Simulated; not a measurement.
Input file for the program: SC-NEVPT2 on CASSCF(7,5)/cc-pV(T+d)Z on SH, 2S+1 = 2, a point of a bond scan (R = 1.347 Å). Files ending in .json are basis or fitting sets from the Basis Set Exchange.

Input:
```yaml
crystal:
  periodic: [false, false, false]
  atoms:
    - {symbol: S, position_ang: [-0.00000000, -0.00000000, -0.07925626]}
    - {symbol: H, position_ang: [0.00000000, 0.00000000, 1.26810022]}
basis:
  gaussian:
    orbitals: cc-pV_T+d_Z.json
    pivot_positions_ang: [[-0.00000000, -0.00000000, -0.07925626], [0.00000000, 0.00000000, 1.26810022]]
magnetization: {spin_polarized: false, initial_magnetization: 1}
correlation: {method: sc_nevpt2, electrons: outside_noble_gas, active_space: {window: {electrons: 7, orbitals: 5}}}
output: {orbitals: {seedname: ./end}}
```

Program output:

```
WARN dft: RAYON_NUM_THREADS=2 ignored (pool sized by the plan → 2); use --threads N
Functional definition: HF
integrals: 0.01 GiB planned
340 factors; integrals over basis functions are off by at most 3.2e-4 eV
mean field: 0.07 GiB planned
mean field evaluation 1: about -10832.5883 eV, gradient 7.6e0 eV
mean field evaluation 2: about -10832.5883 eV, gradient 7.6e0 eV
mean field evaluation 4: about -10832.8612 eV, gradient 8.8e-1 eV
mean field evaluation 8: about -10832.8648 eV, gradient 1.2e-5 eV
mean field evaluation 16: about -10832.8648 eV, gradient 4.2e-4 eV
mean field -10832.86482589 eV, -398.1004395720 hartree, gradient 2.2e-6 eV, S^2 0.750000; 2 other end points of the search recorded, 0 dependent functions left out
reference -10832.86482589 eV, -398.1004395720 hartree; 9, 8 occupied and 44, 45 virtual orbitals, 340 factors
configuration interaction: 0.05 GiB planned
configuration interaction: 0.00 GiB planned
state -10833.37515011 eV, -398.1191936412 hartree
state -10833.37515011 eV, -398.1191936412 hartree; corrected -10836.91571116 eV, -398.2493068597 hartree
Total energy: -10836.91571116 eV, -398.2493068597 hartree
```

Self-consistency was reached.

Cost: roughly 1.8 core-seconds.
